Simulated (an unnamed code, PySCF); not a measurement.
Noncovalent pair: CH4O (SMILES CO) (first 6 atoms) with CH5N (SMILES CN); geometry from B3LYP-D3(BJ)/def2-TZVP, rigid monomers moved along the line of their centres of mass till H6···N8 is 2.64 Å.
(charge 0, multiplicity 1):
| atom | x (Å) | y (Å) | z (Å) |
|---|---|---|---|
| C | 0.7367 | 0.2766 | 0.2620 |
| O | 0.5017 | -0.9136 | 0.9811 |
| H | -0.1938 | 0.7666 | -0.0550 |
| H | 1.3031 | 0.0207 | -0.6346 |
| H | 1.3266 | 1.0048 | 0.8358 |
| H | 0.0076 | -0.6872 | 1.7961 |
| C | 0.3944 | 0.1056 | 5.0285 |
| N | -0.8180 | -0.1725 | 4.2502 |
| H | 0.9008 | 0.9712 | 4.6009 |
| H | 1.0728 | -0.7430 | 4.9432 |
| H | 0.2131 | 0.3020 | 6.0910 |
| H | -1.4594 | 0.6109 | 4.2826 |
| H | -1.3110 | -0.9759 | 4.6222 |

Interaction energies are E(AB) − E(A) − E(B) at the monomers' geometry in the complex; basis-set methods are counterpoise corrected.

Frozen-core correlation.

Programs: unnamed code (Gaussian basis) for Hartree–Fock, density functionals and correlated methods; PySCF for the dispersion terms.

PBE/def2-TZVPPD gives -190.1 meV for the interaction energy.

Q: Predict the shift from PBE, with its sign, for: PBE-D3(BJ)/def2-TZVPPD, r2SCAN/def2-TZVPPD, PBE0/def2-TZVPPD, wB97M-V/def2-TZVPPD, MP2/aug-cc-pVDZ, CCSD(T)/aug-cc-pVDZ.

A: PBE-D3(BJ)/def2-TZVPPD -26.9; r2SCAN/def2-TZVPPD 1.7; PBE0/def2-TZVPPD 7.3; wB97M-V/def2-TZVPPD -8.2; MP2/aug-cc-pVDZ -2.6; CCSD(T)/aug-cc-pVDZ -2.2 meV. 2 of 6 lie above PBE; the widest gap is to PBE-D3(BJ)/def2-TZVPPD.

The unnamed code is a quantum-chemistry and plane-wave program.
